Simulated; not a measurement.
Ideal-gas functions of BH6NSi (`BN[SiH3]`) at 400 K and 1 bar, from a frequency run at PBE0-D4/def2-TZVP.

Molar mass 58.95 g/mol, point group Cs (symmetry number 1), electronic degeneracy 1, moments of inertia 14.732, 90.898, 99.815 u Å². Harmonic wavenumbers (cm⁻¹, unscaled): 81, 286, 312, 673, 709, 739, 808, 937, 942, 972, 973, 1017, 1173, 1278, 1410, 2220, 2224, 2265, 2568, 2650, 3589.

Use S(trans) = R[1.5 ln M + 2.5 ln T − 1.1517]; rotational temperatures θ = 24.2544 K / I; S(rot) = R[ln(√π/σ · √(T³/θAθBθC)) + 1.5]; for each mode x = 1.438777 ν̃/T, S = R[x/(eˣ − 1) − ln(1 − e⁻ˣ)] and H = RT x/(eˣ − 1); 1 cm⁻¹ = 0.0119627 kJ/mol; R = 8.31446 J/(mol·K).

Q: By hand: the entropy, in J/(mol·K).

A: Translation 165.8. Rotation: θ = 1.6464, 0.2668, 0.243 K, giving 101.3. Vibration, mode by mode: 18.60, 8.44, 7.78, 2.74, 2.47, 2.27, 1.87, 1.29, 1.27, 1.16, 1.16, 1.02, 0.65, 0.47, 0.32, 0.03, 0.03, 0.02, 0.01, 0.01, 0.00, in all 51.6. Electronic 0.0. Sum 318.7 J/(mol·K).

Q: By hand: H − E and G − E in kJ/mol, counted from the electronic energy.

A: Zero-point energy ½ × 27826 × 0.0119627 = 166.4; thermal vibration 11.6; translation, rotation and pV give 4 RT = 13.3. H − E = 191.3 kJ/mol, and G − E = 191.3 − 400 × 318.7/1000 = 63.8 kJ/mol.

Vibration gives 16 % of the entropy, 18.6 J/(mol·K) of it from the mode under 150 cm⁻¹: soft modes count most, and the harmonic formula is weakest for them.

Wall times of runs on this molecule (9 atoms): PBE0-D4/def2-TZVP relaxation, 9 s; PBE0-D4/def2-TZVP vibrational analysis, 32 s. They ran on 4 threads of Arm Neoverse V2. The hosts were shared with other jobs. The program was a development build.
